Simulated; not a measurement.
Input file for the program: U-CCSD(T)/cc-pVTZ on CH2 (SMILES [CH2]), 2S+1 = 3, a point of a bond scan (R = 2.480 Å).

Input:
```yaml
crystal:
  periodic: [false, false, false]
  atoms:
    - {symbol: C, position_ang: [-0.00036081, 0.10309191, 0.00000000]}
    - {symbol: H, position_ang: [-2.28845849, -0.85337330, 0.00000000]}
    - {symbol: H, position_ang: [0.99735074, -0.30578891, 0.00000000]}
basis:
  gaussian:
    orbitals: cc-pVTZ
magnetization: {spin_polarized: true, initial_magnetization: 2}
correlation: {method: ccsd_t, electrons: outside_noble_gas}
scf: {omitted_lower_state_checks: [cluster_reference]}
```

The head of its log:

```
WARN dft: RAYON_NUM_THREADS=1 ignored (pool sized by the plan → 1); use --threads N
Functional definition: HF
these checks for a lower state are left out or cut short: cluster_reference
integrals: 0.03 GiB planned
318 factors; integrals over basis functions are off by at most 1.2e-3 eV
mean field: 0.07 GiB planned
mean field evaluation 1: about -1052.8485 eV, gradient 8.5e0 eV
mean field evaluation 2: about -1052.8489 eV, gradient 8.5e0 eV
mean field evaluation 4: about -1054.8456 eV, gradient 3.6e0 eV
mean field evaluation 8: about -1055.3991 eV, gradient 4.9e-1 eV
mean field evaluation 16: about -1055.4321 eV, gradient 7.4e-6 eV
mean field evaluation 32: about -1055.1172 eV, gradient 2.4e-6 eV
mean field evaluation 64: about -1055.4314 eV, gradient 4.4e-2 eV
mean field evaluation 96: about -1055.1189 eV, gradient 1.5e-2 eV
mean field -1055.58778732 eV, -38.7921356810 hartree, gradient 1.7e-6 eV, S^2 2.933897; 9 other end points of the search recorded, 0 dependent functions left out
1 core orbitals not correlated
reference -1055.58778732 eV, -38.7921356810 hartree; 4, 2 occupied and 53, 55 virtual orbitals, 318 factors
```

**Question.** Predict the final total energy.

**Answer.** -38.8978 hartree (reference determinant -38.7921, T1 diagnostic 0.050). Its determinant has ⟨S²⟩ = 2.93, a mixture of spin states.
